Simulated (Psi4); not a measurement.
**C3H8O2 (dimethoxymethane) at HF/cc-pVDZ**

What is the energy change on altering one bond length of C3H8O2 (dimethoxymethane) at HF/cc-pVDZ? 

The results are computed with Psi4 1.11.

### 1 The structure to begin with

C3H8O2 has 13 atoms, charge 0, and is taken as a singlet. SMILES: `COCOC`. The coordinates come from a PBE0-D4/def2-TZVP relaxation. This is one conformer, not always the lowest.

Bond lengths: C1–O2 1.409 Å, O2–C3 1.392 Å, C3–O4 1.392 Å, O4–C5 1.409 Å, C1–H6 1.090 Å, C1–H7 1.098 Å, C1–H8 1.095 Å, C3–H9 1.098 Å, C3–H10 1.098 Å, C5–H11 1.090 Å, C5–H12 1.098 Å, C5–H13 1.095 Å. Some angles: C1–O2–C3 113.2°, O2–C3–O4 113.9°, C3–O4–C5 113.2°, O2–C1–H6 107.2°, O2–C1–H7 110.9°, O2–C1–H8 111.8°, O2–C3–H9 110.9°, O2–C3–H10 105.4°, O4–C3–H9 105.4°, O4–C3–H10 110.9°.

### 2 A single-point energy at HF/cc-pVDZ

Contents of c3h8o2.xyz:

```xyz
13
C3H8O2
C     -1.024400    -0.789300     1.349800
O      0.262200    -0.255300     1.139700
C      0.811400    -0.614800    -0.087400
O      0.154100    -0.062300    -1.182600
C      0.296400     1.336700    -1.267600
H     -1.339600    -0.485400     2.347600
H     -1.007500    -1.886200     1.298200
H     -1.743500    -0.416400     0.613700
H      0.761800    -1.701400    -0.234500
H      1.856200    -0.280600    -0.049300
H     -0.214200     1.657300    -2.175200
H      1.355300     1.620400    -1.333200
H     -0.147600     1.842600    -0.404500
```

Contents of run.py:

```python
import numpy as np
from ase.calculators.psi4 import Psi4
from ase.io import read

atoms = read('c3h8o2.xyz')
calc = Psi4(atoms=atoms, method='hf', basis='cc-pVDZ', memory='1600MB', num_threads=1, charge=0, multiplicity=1, label='psi4-calc')
calc.psi4.set_options({'puream': True, 'e_convergence': 1e-09, 'd_convergence': 1e-08, 'scf_type': 'pk'})
atoms.calc = calc

print(f'energy: {atoms.get_potential_energy():.6f} eV')
```

Run with:

```bash
$ python run.py
```

psi4-calc.dat:

```text
[...]
  Running in c1 symmetry.
[...]
  Nuclear repulsion =  199.378638900933083
[...]
  Multiplicity = 1
[...]
  Nalpha       = 21
  Nbeta        = 21
[...]
    Number of basis functions: 110
[...]
   @RHF iter   1:  -267.87855835544218   -7.67577e-01   3.64032e-03 DIIS/ADIIS
[...]
   @RHF iter  11:  -267.97374193584039   -3.92220e-12   3.96534e-09 DIIS
[...]
    Orbital Energies [Eh]
    ---------------------
    Doubly Occupied:
       1A    -20.558885     2A    -20.558859     3A    -11.326794
       4A    -11.274665     5A    -11.274654     6A     -1.421405
       7A     -1.350376     8A     -0.981318     9A     -0.931649
      10A     -0.836112    11A     -0.692446    12A     -0.691605
      13A     -0.674882    14A     -0.608854    15A     -0.597770
      16A     -0.572418    17A     -0.525531    18A     -0.518646
      19A     -0.459839    20A     -0.436834    21A     -0.436232
[...]
  @RHF Final Energy:  -267.97374193584039
   => Energetics <=
    Nuclear Repulsion Energy =            199.3786389009330833
    One-Electron Energy =                -761.2452125290552658
    Two-Electron Energy =                 293.8928316922817885
    Total Energy =                       -267.9737419358403940
[...]
 Multipole Moments:
 ------------------------------------------------------------------------------------
     Multipole            Electronic (a.u.)      Nuclear  (a.u.)        Total (a.u.)
 ------------------------------------------------------------------------------------
 L = 1.  Multiply by 2.5417464519 to convert [e a0] to [Debye]
 Dipole X            :          1.0900188           -1.1557573           -0.0657385
 Dipole Y            :         -0.8237443            0.8734651            0.0497208
 Dipole Z            :         -0.1191223            0.1263321            0.0072098
 Magnitude           :                                                    0.0827387
[...]
```

On the terminal:

```text
energy: -7291.936936 eV
```

Run time: 5.7 s. Hardware: 1 thread of AMD EPYC 9R14 (Zen 4), shared host; peak memory 0.5 GiB.

### 3 The distorted shape: energy and gradient at HF/cc-pVDZ

Contents of c3h8o2.inp:

```
memory 1600 mb

molecule {
  0 1
  C
  O 1 R2
  C 2 R3 1 A3
  O 3 R4 2 A4 1 D4
  C 4 R5 3 A5 2 D5
  H 1 R6 2 A6 3 D6
  H 1 R7 6 A7 2 D7
  H 1 R8 6 A8 7 D8
  H 3 R9 2 A9 1 D9
  H 3 R10 9 A10 4 D10
  H 5 R11 4 A11 3 D11
  H 5 R12 11 A12 4 D12
  H 5 R13 11 A13 12 D13

  R2 = 1.408772
  R3 = 1.39163
  A3 = 113.20389
  R4 = 1.391676
  A4 = 113.88931
  D4 = 67.392
  R5 = 1.408785
  A5 = 113.2049
  D5 = 67.39331
  R6 = 1.089638
  A6 = 107.15955
  D6 = 177.58451
  R7 = 1.098243
  A7 = 109.02826
  D7 = 120.1526
  R8 = 1.094533
  A8 = 109.31576
  D8 = 118.56858
  R9 = 1.097633
  A9 = 110.85912
  D9 = -51.31553
  R10 = 2.4147
  A10 = 110.43137
  D10 = -119.8032
  R11 = 1.089603
  A11 = 107.16446
  D11 = 177.56447
  R12 = 1.098207
  A12 = 109.03057
  D12 = 120.15706
  R13 = 1.094538
  A13 = 109.31407
  D13 = 118.57224
  units angstrom
  symmetry c1
  no_reorient
  no_com
}

set globals {
  basis cc-pVDZ
  reference rhf
  puream true
  e_convergence 1e-09
  d_convergence 1e-08
  scf_type pk
}

E, wfn = gradient('scf', return_wfn=True)
oeprop(wfn, 'QUADRUPOLE', 'MAYER_INDICES', 'DIPOLE')
```

Run with:

```bash
$ psi4 -n 1 c3h8o2.inp c3h8o2.out
```

c3h8o2.out:

```text
[...]
  Running in c1 symmetry.
[...]
  Nuclear repulsion =  195.453968564537348
[...]
  Multiplicity = 1
[...]
  Nalpha       = 21
  Nbeta        = 21
[...]
    Number of basis functions: 110
[...]
   @RHF iter   1:  -267.66756601450174   -9.68551e-01   3.67533e-03 DIIS/ADIIS
[...]
   @RHF iter  13:  -267.77440545329955   -4.20641e-12   3.99465e-09 DIIS
[...]
    Orbital Energies [Eh]
    ---------------------
    Doubly Occupied:
       1A    -20.615928     2A    -20.598964     3A    -11.427945
       4A    -11.303653     5A    -11.289836     6A     -1.460555
       7A     -1.389688     8A     -0.999551     9A     -0.956471
      10A     -0.842331    11A     -0.729051    12A     -0.709944
      13A     -0.674378    14A     -0.630068    15A     -0.622578
      16A     -0.592603    17A     -0.543936    18A     -0.521128
      19A     -0.473653    20A     -0.469001    21A     -0.313975
[...]
  @RHF Final Energy:  -267.77440545329955
   => Energetics <=
    Nuclear Repulsion Energy =            195.4539685645373481
    One-Electron Energy =                -752.1262759229939547
    Two-Electron Energy =                 288.8979019051570276
    Total Energy =                       -267.7744054532995506
[...]
  -Total Gradient:
     Atom            X                  Y                   Z
    ------   -----------------  -----------------  -----------------
       1        0.001680726708     0.003635582584     0.010068014356
       2       -0.003701603856     0.029680711387    -0.038213269469
       3       -0.027725728196    -0.004527021964     0.032420079076
       4        0.044261020666    -0.034717442618    -0.037432713591
       5       -0.016745316915    -0.002379920336    -0.004137051680
       6        0.000420195189     0.001654977879    -0.003014438149
       7       -0.001998996853    -0.001950211554    -0.001333744197
       8        0.001955338545    -0.001323106209    -0.002515084970
       9        0.004267002569    -0.003387595085    -0.023502956784
      10       -0.009973654801     0.008945137787     0.059854623021
      11        0.002098512085    -0.000326614648     0.001656326407
      12        0.003205325822     0.001340856620     0.006022286513
[...]
 Multipole Moments:
 ------------------------------------------------------------------------------------
     Multipole            Electronic (a.u.)      Nuclear  (a.u.)        Total (a.u.)
 ------------------------------------------------------------------------------------
 L = 1.  Multiply by 2.5417464519 to convert [e a0] to [Debye]
 Dipole X            :         -0.5133448            0.9558974            0.4425526
 Dipole Y            :         -0.7212113            0.6879008           -0.0333105
 Dipole Z            :         -1.6492059            0.3378427           -1.3113632
 Magnitude           :                                                    1.3844262
 L = 2.  Multiply by 1.3450342976 to convert [e a0^2] to [Debye ang]
 Quadrupole XX       :       -180.8125461          158.8385116          -21.9740344
 Quadrupole XY       :         71.4835518          -70.7363780            0.7471738
[...]
```

Run time: 14 s. Hardware: 1 thread of AMD EPYC 9R14 (Zen 4), shared host; peak memory 0.48 GiB.

### 4 Summary of results

At HF/cc-pVDZ:

```
                                                          quantity          value
                                         first shape: total energy  -267.97374 Eh
                                        first shape: dipole moment         0.21 D
                                          first shape: HOMO energy      -11.87 eV
                                          first shape: LUMO energy        5.10 eV
                                        first shape: HOMO–LUMO gap       16.97 eV
                                     distorted shape: total energy  -267.77441 Eh
                                    distorted shape: dipole moment         3.52 D
                                      distorted shape: HOMO energy       -8.54 eV
                                      distorted shape: LUMO energy        0.86 eV
                                    distorted shape: HOMO–LUMO gap        9.40 eV
                         distorted shape: largest force on an atom     3.475 eV/Å
energy change with the C3–H10 bond stretched from 1.098 to 2.415 Å       5.424 eV
```

One bond (distorted shape) is far stretched, which a spin-restricted single reference describes badly; a broken-symmetry solution may lie lower. With the C3–H10 bond stretched from 1.098 to 2.415 Å the energy rises by 5.42 eV (523 kJ/mol). The first shape isn't relaxed at this level, so the change isn't measured from a minimum. A restricted reference can't describe the breaking bond well at this length.
